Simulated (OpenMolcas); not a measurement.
**A workflow on doublet SiH3**

Wanted: a series of 9 runs (ROHF/cc-pVTZ, CASSCF(7,7)/cc-pVTZ, CASPT2(7,7)/cc-pVTZ, CASPT2[IPEA 0](7,7)/cc-pVTZ, SC-NEVPT2(7,7)/cc-pVTZ, PC-NEVPT2(7,7)/cc-pVTZ, MC-PDFT[tPBE](7,7)/cc-pVTZ, MC-PDFT[ftPBE](7,7)/cc-pVTZ, and more) of doublet SiH3. 

The calculation is run with OpenMolcas 26.06.

## (1) The molecule

SiH3: 4 atoms, total charge 0, spin state doublet. SMILES of the parent species: `[SiH3-]`. The coordinates come from a PBE0-D4/def2-TZVPD relaxation. That shape belongs to the parent species and isn't relaxed for this state.

Bond lengths: Si1–H2 1.546 Å, Si1–H3 1.546 Å, Si1–H4 1.546 Å. Angles: H2–Si1–H3 94.1°, H2–Si1–H4 94.1°, H3–Si1–H4 94.1°.

## (2) The energy at ROHF/cc-pVTZ (run 1)

Input file step1.input:

```
* H3Si Hartree-Fock

&GATEWAY
 BASLIB=$CurrDir
 COORD
 4
 angstrom
 Si       0.539700      -0.050700      -0.300900
 H        0.426600       0.622300       1.085900
 H       -0.298500      -1.283700       0.106800
 H       -0.667800       0.712200      -0.891800
 BASIS=cc-pVTZ
 GROUP=NoSym

&SEWARD

&SCF
 UHF
 SPIN=2
 PRORBITALS=1

&RASSCF
 FILEORB=$Project.UnaOrb
 SPIN=2
 NACTEL=1 0 0
 INACTIVE=8
 RAS2=1
 OUTORBITALS=Canonical
 ORBLISTING=NoCore
```

The basis set cc-pVTZ is read from a file made from the Basis Set Exchange's data (not shown).

Run with:

```console
$ export MOLCAS_MEM=1860
$ pymolcas step1.input > step1.log
```

The program printed:

```text
--- Start Module: gateway ---
[...]
--- Stop Module: gateway /rc=_RC_ALL_IS_WELL_ ---
[...]
      Basis functions           76
[...]
--- Start Module: scf ---
[...]
       Convergence after  10 Iterations
[...]
::    Total SCF energy                               -290.6148180909
[...]
      Total spin, S                                     0.5020766676
[...]
--- Stop Module: scf /rc=_RC_ALL_IS_WELL_ ---
[...]
--- Start Module: rasscf ---
[...]
      Number of active orbitals                  1
[...]
      Spin quantum number                      0.5
[...]
      Active orbitals                            1
[...]
      Number of CSFs                             1
[...]
      Number of root(s) required                 1
[...]
      Convergence after  7 iterations
[...]
      printout of CI-coefficients larger than  0.05 for root  1
      energy=    -290.613289
      conf/sym  1     Coeff  Weight
             1  u   1.00000 1.00000
      Natural orbitals and occupation numbers for root  1
      sym 1:   1.000000
      ************************************************************************************************************************
      *                                                    Final results                                                     *
[...]
::    RASSCF root number  1 Total energy:   -290.61328948
[...]
      Total electronic charge=   17.000000
      Total            charge=   -0.000000
[...]
      Dipole Moment (debye):
      Origin of the operator (angstrom)=    0.4695   -0.0441   -0.2618
                   X=  1.0472E+00               Y= -9.8433E-02               Z= -5.8364E-01           Total=  1.2029E+00
      Quadrupole Moment (debye*angstrom):
[...]
--- Stop Module: rasscf /rc=_RC_ALL_IS_WELL_ ---
[...]
```

It took 4.8 s on 1 thread of Intel Xeon 6975P-C (Granite Rapids), shared host; peak memory 0.43 GiB.

## (3) A single-point energy at CASSCF(7,7)/cc-pVTZ (run 2)

Input file step2.inp:

```
>>> EXPORT MOLCAS_PRINT=2

&GATEWAY
 BasLib
 $CurrDir
 Coord
 4
 angstrom
 Si       0.539700      -0.050700      -0.300900
 H        0.426600       0.622300       1.085900
 H       -0.298500      -1.283700       0.106800
 H       -0.667800       0.712200      -0.891800
 Basis
 cc-pVTZ
 Group
 NoSym

&SEWARD

&RASSCF
 FileOrb
 $CurrDir/step1.RasOrb
 Spin
 2
 Nactel
 7 0 0
 Inactive
 5
 Ras2
 7
 OrbListing
 NoCore
```

The basis set cc-pVTZ is read from a file made from the Basis Set Exchange's data (not shown).

Run with:

```console
$ export MOLCAS_MEM=1860
$ pymolcas step2.inp > step2.log
```

The program printed:

```text
--- Start Module: gateway ---
[...]
--- Stop Module: gateway /rc=_RC_ALL_IS_WELL_ ---
--- Start Module: seward ---
[...]
      Basis functions           76
--- Stop Module: seward /rc=_RC_ALL_IS_WELL_ ---
[...]
--- Start Module: rasscf ---
[...]
      Number of active orbitals                  7
[...]
      Spin quantum number                      0.5
[...]
      Active orbitals                            7
[...]
      Number of CSFs                           784
[...]
      Number of root(s) required                 1
[...]
 ###    WARNING: Large orbital rotation.                                     ###
 ###############################################################################
      Molecular orbital  12 of symmetry 1 MO space 2  weight is    0.294318
[...]
 ###    WARNING: Large orbital rotation.                                     ###
 ###############################################################################
      Molecular orbital  22 of symmetry 1 MO space 3  weight is    0.388160
[...]
      Convergence after 15 iterations
[...]
      printout of CI-coefficients larger than  0.05 for root  1
      energy=    -290.662147
      conf/sym  1111111     Coeff  Weight
             1  222u000  -0.97926 0.95895
            80  220u200  -0.06859 0.00471
           104  u2duu0d   0.05297 0.00281
           110  202u020  -0.06855 0.00470
           123  ud2u0ud   0.05302 0.00281
      Natural orbitals and occupation numbers for root  1
      sym 1:   1.981680   1.968755   1.968751   1.005280   0.026237   0.026232   0.023064
      ************************************************************************************************************************
      *                                                    Final results                                                     *
[...]
::    RASSCF root number  1 Total energy:   -290.66214698
[...]
      Total electronic charge=   17.000000
      Total            charge=   -0.000000
[...]
      Dipole Moment (debye):
      Origin of the operator (angstrom)=    0.4695   -0.0441   -0.2618
                   X=  8.0357E-01               Y= -7.5537E-02               Z= -4.4786E-01           Total=  9.2304E-01
      Quadrupole Moment (debye*angstrom):
[...]
--- Stop Module: rasscf /rc=_RC_ALL_IS_WELL_ ---
[...]
```

Run time: 4.8 s. Hardware: 1 thread of Intel Xeon 6975P-C (Granite Rapids), shared host; peak memory 0.43 GiB.

Run 3 isn't shown in full; the table further down has it.

## (4) The energy at CASPT2[IPEA 0](7,7)/cc-pVTZ (run 4)

Input file step4.inp:

```
&gateway
baslib=$CurrDir
coord
4
angstrom
Si       0.539700      -0.050700      -0.300900
H        0.426600       0.622300       1.085900
H       -0.298500      -1.283700       0.106800
H       -0.667800       0.712200      -0.891800
basis=cc-pVTZ
group=NoSym
&seward
&rasscf
fileorb=$CurrDir/step2.RasOrb
spin=2
nactel=7 0 0
inactive=5
ras2=7
orblisting=NoCore
&caspt2
ipea=0
imaginary=0.1
frozen=5
```

The basis set cc-pVTZ is read from a file made from the Basis Set Exchange's data (not shown).

Run with:

```console
$ export MOLCAS_MEM=1860
$ pymolcas step4.inp > step4.log
```

The program printed:

```text
--- Start Module: gateway ---
[...]
--- Stop Module: gateway /rc=_RC_ALL_IS_WELL_ ---
[...]
      Basis functions           76
[...]
--- Start Module: rasscf ---
[...]
      Number of active orbitals                  7
[...]
      Spin quantum number                      0.5
[...]
      Active orbitals                            7
[...]
      Number of CSFs                           784
[...]
      Number of root(s) required                 1
[...]
      Convergence after  5 iterations
[...]
      printout of CI-coefficients larger than  0.05 for root  1
      energy=    -290.662147
      conf/sym  1111111     Coeff  Weight
             1  222u000  -0.97926 0.95895
            80  220u200  -0.06860 0.00471
           104  u2duu0d   0.05298 0.00281
           110  202u020  -0.06855 0.00470
           123  ud2u0ud   0.05303 0.00281
      Natural orbitals and occupation numbers for root  1
      sym 1:   1.981680   1.968758   1.968754   1.005280   0.026233   0.026229   0.023066
      ************************************************************************************************************************
      *                                                    Final results                                                     *
[...]
::    RASSCF root number  1 Total energy:   -290.66214698
[...]
      Total electronic charge=   17.000000
      Total            charge=   -0.000000
[...]
      Dipole Moment (debye):
      Origin of the operator (angstrom)=    0.4695   -0.0441   -0.2618
                   X=  8.0374E-01               Y= -7.5548E-02               Z= -4.4795E-01           Total=  9.2324E-01
      Quadrupole Moment (debye*angstrom):
[...]
--- Stop Module: rasscf /rc=_RC_ALL_IS_WELL_ ---
[...]
--- Start Module: caspt2 ---
[...]
 ###    WARNING: User changed nr of frozen orbitals.                         ###
 ###############################################################################
[...]
      E2 (Variational):          -0.0851518841
      Total energy:            -290.7472988680
[...]
      Reference weight:           0.96186
[...]
::    CASPT2 Root  1     Total energy:   -290.74729887
[...]
--- Stop Module: caspt2 /rc=_RC_ALL_IS_WELL_ ---
[...]
```

Wall time 3.9 s (1 thread of Intel Xeon 6975P-C (Granite Rapids), shared host); peak memory 0.43 GiB.

Runs 5 to 8 aren't shown in full; the table further down has their settings and results.

## (5) The energy at MRCI(7,7)/cc-pVTZ (run 9)

Input file step9.input:

```
>>> EXPORT MOLCAS_PRINT=2
&GATEWAY
BasLib=$CurrDir
Coord
4
angstrom
Si       0.539700      -0.050700      -0.300900
H        0.426600       0.622300       1.085900
H       -0.298500      -1.283700       0.106800
H       -0.667800       0.712200      -0.891800
Basis=cc-pVTZ
Group=NoSym
&SEWARD
&RASSCF
FileOrb=$CurrDir/step2.RasOrb
Spin=2
Nactel=7 0 0
Inactive=5
Ras2=7
OrbListing=NoCore
&MOTRA
LumOrb
Frozen=5
&GUGA
Electrons=7
Spin=2
Inactive=0
Active=7
CIAll=1
&MRCI
SDCI
```

The basis set cc-pVTZ is read from a file made from the Basis Set Exchange's data (not shown).

Run with:

```console
$ export MOLCAS_MEM=1860
$ pymolcas step9.input > step9.log
```

The program printed:

```text
--- Start Module: gateway ---
[...]
--- Stop Module: gateway /rc=_RC_ALL_IS_WELL_ ---
[...]
      Basis functions           76
[...]
      Number of active orbitals                  7
[...]
      Spin quantum number                      0.5
[...]
      Active orbitals                            7
[...]
      Number of CSFs                           784
[...]
      Number of root(s) required                 1
[...]
      Convergence after  5 iterations
[...]
      printout of CI-coefficients larger than  0.05 for root  1
      energy=    -290.662147
      conf/sym  1111111     Coeff  Weight
             1  222u000  -0.97926 0.95895
            80  220u200  -0.06860 0.00471
           104  u2duu0d   0.05298 0.00281
           110  202u020  -0.06855 0.00470
           123  ud2u0ud   0.05303 0.00281
      Natural orbitals and occupation numbers for root  1
      sym 1:   1.981680   1.968758   1.968754   1.005280   0.026233   0.026229   0.023066
      ************************************************************************************************************************
      *                                                    Final results                                                     *
[...]
::    RASSCF root number  1 Total energy:   -290.66214698
[...]
      Dipole Moment (debye):
      Origin of the operator (angstrom)=    0.4695   -0.0441   -0.2618
                   X=  8.0374E-01               Y= -7.5548E-02               Z= -4.4795E-01           Total=  9.2324E-01
      Quadrupole Moment (debye*angstrom):
[...]
      *** WARNING: Default frozen orbitals is overwritten by user input.
      *** Default values:   2
[...]
--- Start Module: guga ---
[...]
--- Stop Module: guga /rc=_RC_ALL_IS_WELL_ ---
--- Start Module: mrci ---
[...]
       (But an ACPF correction will be computed)
       USE THE DEFAULT ACPF G-VALUE GFAC=  0.28571428571428570
[...]
      Total electronic charge=   17.000000
      Total            charge=    0.000000
[...]
     ACPF CORRECTION:     -0.00406437
[...]
  CI State   1     Total energy:   -290.76128113     QDav:     -0.00578498     QACPF:     -0.00406437
[...]
--- Stop Module: mrci /rc=_RC_ALL_IS_WELL_ ---
[...]
```

It took 99 s on 1 thread of Intel Xeon 6975P-C (Granite Rapids), shared host; peak memory 0.43 GiB.

## (6) Overview of the runs

```
run                        level   active rule  inactive  energy (Eh)  dipole moment (D) of the reference  wall time
  1                 ROHF/cc-pVTZ             –         –  -290.613289                                1.20      4.8 s
  2          CASSCF(7,7)/cc-pVTZ  full valence         5  -290.662147                                0.92      4.8 s
  3          CASPT2(7,7)/cc-pVTZ  full valence         5  -290.745025                                0.92      3.9 s
  4  CASPT2[IPEA 0](7,7)/cc-pVTZ  full valence         5  -290.747299                                0.92      3.9 s
  5       SC-NEVPT2(7,7)/cc-pVTZ  full valence         5  -290.733902                                0.92      4.2 s
  6       PC-NEVPT2(7,7)/cc-pVTZ  full valence         5  -290.734836                                0.92      4.2 s
  7   MC-PDFT[tPBE](7,7)/cc-pVTZ  full valence         5  -291.047486                                0.92      4.5 s
  8  MC-PDFT[ftPBE](7,7)/cc-pVTZ  full valence         5  -291.119702                                0.92      4.5 s
  9            MRCI(7,7)/cc-pVTZ  full valence         5  -290.761281                                0.92       99 s
```

## (7) Summary of results

| quantity | value |
| --- | --- |
| run 9, MRCI(7,7)/cc-pVTZ: total energy | -290.76128 Eh |
| run 9, MRCI(7,7)/cc-pVTZ: dipole moment (CASSCF density) | 0.92 D |

Below the ROHF energy at the same shape and in the same basis (cc-pVTZ): CASSCF(7,7) -48.9 mEh; CASPT2(7,7) -131.7 mEh; CASPT2[IPEA 0](7,7) -134.0 mEh; SC-NEVPT2(7,7) -120.6 mEh; PC-NEVPT2(7,7) -121.5 mEh; MRCI(7,7) -148.0 mEh. Active-space methods hold only the correlation inside their space unless a perturbation or CI step follows. All runs together took 2.2 min, the longest 99 s.
